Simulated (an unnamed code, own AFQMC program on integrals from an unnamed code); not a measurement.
AFQMC on a folder of integrals that the unnamed code wrote.

```yaml
crystal:
  periodic: [false, false, false]
  atoms:
    - {symbol: Ge, position_ang: [0.000000, 0.094196, 0.312524]}
    - {symbol: O, position_ang: [0.000000, -0.431447, -1.399208]}
    - {symbol: H, position_ang: [0.000000, 1.449880, 1.160610]}
    - {symbol: H, position_ang: [0.000000, -1.389884, -1.473358]}
basis:
  gaussian: {orbitals: cc-pVDZ}
magnetization: {spin_polarized: false}
correlation: {method: ccsd_t, electrons: outside_noble_gas, hamiltonian_folder: ham}
```

```sh
$ dft run in.yaml --threads 1 --pin off --events-out ev --progress --plain --max-ram 1382MiB
```

Options of the walk:

```
--method phaseless --trial cid --walkers 2 --populations 1 --least-time 40 --time-step 0.04 --steps-per-block 5 --equilibration-blocks 15 --max-blocks 300 --target-error 0.00084 --factor-cut 1e-05 --seed 8713 --taylor-order 6
```

Times are imaginary, in 1/Eh. The walk had a cap of 90 s. Filled inner d shells are frozen with the cores.

```
orbitals 36  electrons 6 6  factors 279 of 542
reference energy -2151.29536794 Eh
CCSD correlation -0.29769779 Eh in 12 cycles, weight of the determinant in the CISD state 0.8704
energy of the start -2151.593294 Eh
 block  time / (1/Eh)  mean weight  energy / Eh
     1     0.200  0.9522  -2151.585621
     2     0.400  0.9944  -2151.589424
     3     0.600  0.9710  -2151.592557
     4     0.800  1.0677  -2151.595278
     5     1.000  1.0378  -2151.594760
     7     1.400  0.9454  -2151.593489
     9     1.800  0.9689  -2151.595114
    15     3.000  0.9847  -2151.615547
    29     5.800  1.0777  -2151.596368
    43     8.600  0.9561  -2151.595636
    57    11.400  0.9591  -2151.584154
    71    14.200  0.9514  -2151.599217
    85    17.000  0.9681  -2151.582438
    99    19.800  0.9570  -2151.592120
   113    22.600  0.9265  -2151.606833
   127    25.400  1.1199  -2151.594855
   141    28.200  0.9184  -2151.672455
   155    31.000  0.9418  -2151.609935
   169    33.800  1.1735  -2151.589251
   176    35.200  1.0526  -2151.517994
   183    36.600  1.0821  -2151.670084
   190    38.000  0.9086  -2151.699061
   197    39.400  0.9013  -2151.608059
   211    42.200  1.0038  -2151.618477
   225    45.000  0.8917  -2151.619568
   239    47.800  0.8796  -2151.679743
   253    50.600  0.9165  -2151.590968
   267    53.400  1.0348  -2151.587197
   281    56.200  0.9012  -2151.597640
   295    59.000  0.9056  -2151.590612
   309    61.800  0.9318  -2151.594840
blocks merged  error / Eh  count
     1  0.002238  300
     2  0.002625  150
     4  0.003411  75
     8  0.004225  37
    16  0.002598  18
    32  0.002755  9
energy -2151.603076 +/- 0.004225 Eh
(rows thinned)
```

The run failed at least one of its tests; the cautions name the faults.

Against this walk (error 115.0 meV) on the same determinant: CCSD(T) 54.3 meV higher (within the noise), the released energy of a separate walk with a CISD trial 17.4 ± 118.5 meV higher (within the noise), a separate phaseless walk with a CISD trial and standard settings 11.6 ± 117.2 meV lower (within the noise). The error is statistical and leaves out the bias of the constraint.

A setting was made bad on purpose (too few walkers), so the walk's energy isn't to be trusted.

Cautions: constraint bias not in the error; error above the target (115.0 against 22.9 meV); no relativity below Rb; no spin-orbit coupling; inner d shell frozen; higher spins were not checked; restricted determinant unstable towards unrestricted (UHF 190 meV lower, ⟨S²⟩ 0.55); raised T1 diagnostic (T1 0.021, weight of the determinant 0.87, largest double 0.10); so few walkers bias the energy; the time-step error isn't removed.

A walk keeps the symmetry of its determinant, which the program's search chose and which needn't be the lowest solution, so a lower state of the same spin and another symmetry isn't excluded.

Timing (inputs of 4 atoms), on one thread of AMD EPYC 9R45 (Zen 5): CCSD(T)/cc-pVDZ in the unnamed code, 0.45 s. The times give a sense of scale. The hosts were shared, and the unnamed code was a development build.
